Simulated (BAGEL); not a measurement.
**C3H4NO (SMILES [H]/N=C/[C]1CO1) at ROHF/6-31G(d) (density fitting with qzvpp-jkfit, spherical functions)**

What is the energy change on altering one bond length of C3H4NO at ROHF/6-31G* (density fitting with qzvpp-jkfit, spherical functions)? 

Program for the calculation: BAGEL 1.2.2.

2 further runs of the same task are left out: 2 that didn't finish.

**1. The system as given**

The species is C3H4NO (9 atoms), meant as a doublet with charge 0. SMILES: `[H]/N=C/[C]1CO1`. The coordinates come from a GFN2-xTB relaxation. This is one conformer, not always the lowest.

Bond lengths: N1–C2 1.301 Å, C2–C3 1.368 Å, C3–C4 1.436 Å, C3–O5 1.332 Å, C4–O5 1.444 Å, N1–H6 1.016 Å, C2–H7 1.096 Å, C4–H8 1.083 Å, C4–H9 1.083 Å. Some angles: N1–C2–C3 120.0°, C2–C3–C4 155.9°, C2–C3–O5 141.3°, C4–C3–O5 62.8°, C3–C4–O5 55.1°, C3–O5–C4 62.1°, N1–C2–H7 124.7°, C3–C2–H7 115.2°, C2–N1–H6 113.4°, C3–C4–H8 120.1°.

**2. The energy at ROHF/6-31G(d) (density fitting with qzvpp-jkfit, spherical functions)**

Input file calc.json:

```json
{ "bagel": [

{
  "title": "molecule",
  "basis": "6-31gs.json",
  "df_basis": "qzvpp-jkfit",
  "angstrom": "true",
  "geometry": [
    { "atom": "N", "xyz": [      -0.455470,       1.749550,       0.671650 ] },
    { "atom": "C", "xyz": [       0.355360,       0.739710,       0.794560 ] },
    { "atom": "C", "xyz": [       0.217410,      -0.352280,      -0.017990 ] },
    { "atom": "C", "xyz": [      -0.370090,      -1.144100,      -1.061720 ] },
    { "atom": "O", "xyz": [       0.761130,      -1.544250,      -0.258440 ] },
    { "atom": "H", "xyz": [      -0.262680,       2.502770,       1.325250 ] },
    { "atom": "H", "xyz": [       1.175170,       0.681750,       1.520190 ] },
    { "atom": "H", "xyz": [      -1.280230,      -1.699970,      -0.875010 ] },
    { "atom": "H", "xyz": [      -0.140600,      -0.933180,      -2.098480 ] }
  ]
},

{
  "title": "rohf",
  "nopen": 1
},

{
  "title": "print",
  "file": "orbitals.molden",
  "orbitals": "true"
}

]}
```

The basis set 6-31G* is read from a file made from the Basis Set Exchange's data (not shown).

Started as:

```console
BAGEL_NUM_THREADS=1 BAGEL calc.json > calc.out
```

Log:

```text
* using 1 threads per process

  ===============================================================
  ===============================================================

  *** Geometry ***

  { "atom" : "N", "xyz" : [     -0.860714,      3.306170,      1.269235 ] },
  { "atom" : "C", "xyz" : [      0.671533,      1.397849,      1.501501 ] },
  { "atom" : "C", "xyz" : [      0.410845,     -0.665713,     -0.033996 ] },
  { "atom" : "C", "xyz" : [     -0.699369,     -2.162036,     -2.006360 ] },
  { "atom" : "O", "xyz" : [      1.438327,     -2.918210,     -0.488381 ] },
  { "atom" : "H", "xyz" : [     -0.496393,      4.729550,      2.504360 ] },
  { "atom" : "H", "xyz" : [      2.220749,      1.288321,      2.872743 ] },
  { "atom" : "H", "xyz" : [     -2.419284,     -3.212478,     -1.653529 ] },
  { "atom" : "H", "xyz" : [     -0.265695,     -1.763455,     -3.965552 ] },

  Number of auxiliary basis functions:      451

  Since a DF basis is specified, we compute 2- and 3-index integrals:
    o Being stored without compression. Storage requirement is 0.022 GB

  Number of basis functions:       78
  Number of electrons      :       37

    * METHOD: MOLECULE                             0.12

  *** Open-shell HF ***

  === Nuclear Repulsion ===
   156.2045578134

      * DIIS with orbital gradients will be used.

  === ROHF iteration (6-31gs.json) ===
      0       -244.86931698          0.04293313           0.05
      1       -245.01011539          0.03039327           0.05
      2       -245.05424689          0.02157315           0.05
      3       -245.10326021          0.00189198           0.05
      4       -245.10372428          0.00060703           0.05
      5       -245.10383922          0.00030006           0.05
      6       -245.10386551          0.00010084           0.05
      7       -245.10386785          0.00006392           0.05
      8       -245.10386885          0.00001591           0.05
      9       -245.10386895          0.00001322           0.05
     10       -245.10386907          0.00001185           0.05
     11       -245.10386880          0.00001011           0.05
     12       -245.10386710          0.00000726           0.05
     13       -245.10386824          0.00000457           0.05
     14       -245.10386840          0.00000276           0.05
     15       -245.10387049          0.00000136           0.05
     16       -245.10387072          0.00000085           0.05
     17       -245.10387168          0.00000039           0.05
     18       -245.10387166          0.00000022           0.05
     19       -245.10387173          0.00000011           0.05
     20       -245.10387175          0.00000006           0.05
     21       -245.10387178          0.00000004           0.05
     22       -245.10387178          0.00000003           0.05
     23       -245.10387179          0.00000002           0.05
     24       -245.10387178          0.00000002           0.05
     25       -245.10387179          0.00000001           0.05
    * SCF iteration converged.

    * S^2 (ROHF) is 0.7500

    * Permanent dipole moment:
           (   -0.066156,     0.122208,     0.014389) a.u.

    * METHOD: ROHF                                 1.42

    * METHOD: PRINT                                0.01

  ===============================================================
```

Wall time 1.7 s (1 thread of AMD EPYC 9R45 (Zen 5), shared host); peak memory 0.1 GiB.

**3. The distorted shape**

Input file hf.json:

```json
{ "bagel": [

{
  "title": "molecule",
  "basis": "6-31gs.json",
  "df_basis": "qzvpp-jkfit",
  "angstrom": true,
  "geometry": [
    { "atom": "N", "xyz": [      -0.289933,       3.059914,       1.646692 ] },
    { "atom": "C", "xyz": [       0.520897,       2.050074,       1.769602 ] },
    { "atom": "C", "xyz": [       0.217410,      -0.352280,      -0.017990 ] },
    { "atom": "C", "xyz": [      -0.370090,      -1.144100,      -1.061720 ] },
    { "atom": "O", "xyz": [       0.761130,      -1.544250,      -0.258440 ] },
    { "atom": "H", "xyz": [      -0.097143,       3.813134,       2.300292 ] },
    { "atom": "H", "xyz": [       1.340707,       1.992114,       2.495232 ] },
    { "atom": "H", "xyz": [      -1.280230,      -1.699970,      -0.875010 ] },
    { "atom": "H", "xyz": [      -0.140600,      -0.933180,      -2.098480 ] }
  ]
},

{ "title": "rohf", "nopen": 1 },

{ "title": "print", "file": "orbitals.molden", "orbitals": true }

]}
```

The basis set 6-31G* is read from a file made from the Basis Set Exchange's data (not shown).

Started as:

```console
BAGEL_NUM_THREADS=1 BAGEL hf.json > hf.out
```

Log:

```text
* using 1 threads per process

  ===============================================================
  ===============================================================

  *** Geometry ***

  { "atom" : "N", "xyz" : [     -0.547894,      5.782399,      3.111797 ] },
  { "atom" : "C", "xyz" : [      0.984353,      3.874078,      3.344063 ] },
  { "atom" : "C", "xyz" : [      0.410845,     -0.665713,     -0.033996 ] },
  { "atom" : "C", "xyz" : [     -0.699369,     -2.162036,     -2.006360 ] },
  { "atom" : "O", "xyz" : [      1.438327,     -2.918210,     -0.488381 ] },
  { "atom" : "H", "xyz" : [     -0.183574,      7.205779,      4.346922 ] },
  { "atom" : "H", "xyz" : [      2.533569,      3.764550,      4.715305 ] },
  { "atom" : "H", "xyz" : [     -2.419284,     -3.212478,     -1.653529 ] },
  { "atom" : "H", "xyz" : [     -0.265695,     -1.763455,     -3.965552 ] },

  Number of auxiliary basis functions:      451

  Since a DF basis is specified, we compute 2- and 3-index integrals:
    o Being stored without compression. Storage requirement is 0.022 GB

  Number of basis functions:       78
  Number of electrons      :       37

    * METHOD: MOLECULE                             0.11

  *** Open-shell HF ***

  === Nuclear Repulsion ===
   130.4182268946

      * DIIS with orbital gradients will be used.

  === ROHF iteration (6-31gs.json) ===
      0       -244.75033037          0.04312979           0.05
      1       -244.87302004          0.03397211           0.05
      2       -244.91859795          0.02695046           0.05
      3       -244.99345426          0.00212881           0.05
      4       -244.99540973          0.00098804           0.05
      5       -244.99621675          0.00050153           0.05
      6       -244.99647751          0.00019931           0.05
      7       -244.99657843          0.00008950           0.05
      8       -244.99659668          0.00002637           0.05
      9       -244.99660237          0.00001400           0.05
     10       -244.99660239          0.00000531           0.05
     11       -244.99660260          0.00000207           0.05
     12       -244.99660262          0.00000095           0.05
     13       -244.99660261          0.00000055           0.05
     14       -244.99660260          0.00000033           0.05
     15       -244.99660259          0.00000017           0.05
     16       -244.99660258          0.00000010           0.05
     17       -244.99660257          0.00000004           0.05
     18       -244.99660257          0.00000002           0.05
     19       -244.99660256          0.00000001           0.05
     20       -244.99660256          0.00000001           0.05
    * SCF iteration converged.

    * S^2 (ROHF) is 0.7500

    * Permanent dipole moment:
           (   -0.100558,     0.273474,     0.077194) a.u.

    * METHOD: ROHF                                 1.11

    * METHOD: PRINT                                0.01

  ===============================================================
```

It took 1.4 s on 1 thread of AMD EPYC 9R45 (Zen 5), shared host; peak memory 0.1 GiB.

**4. Outcome**

Level: ROHF/6-31G* (density fitting with qzvpp-jkfit, spherical functions).

| quantity | value |
| --- | --- |
| first shape: total energy | -245.10387 Eh |
| first shape: dipole moment | 0.36 D |
| first shape: ⟨S²⟩ | 0.750 |
| distorted shape: total energy | -244.99660 Eh |
| distorted shape: dipole moment | 0.77 D |
| distorted shape: ⟨S²⟩ | 0.750 |
| energy change with the C2–C3 bond stretched from 1.368 to 3.010 Å | 2.919 eV |

In words: With the C2–C3 bond stretched from 1.368 to 3.010 Å the energy rises by 2.92 eV (282 kJ/mol). The first shape isn't relaxed at this level, so the change isn't measured from a minimum.
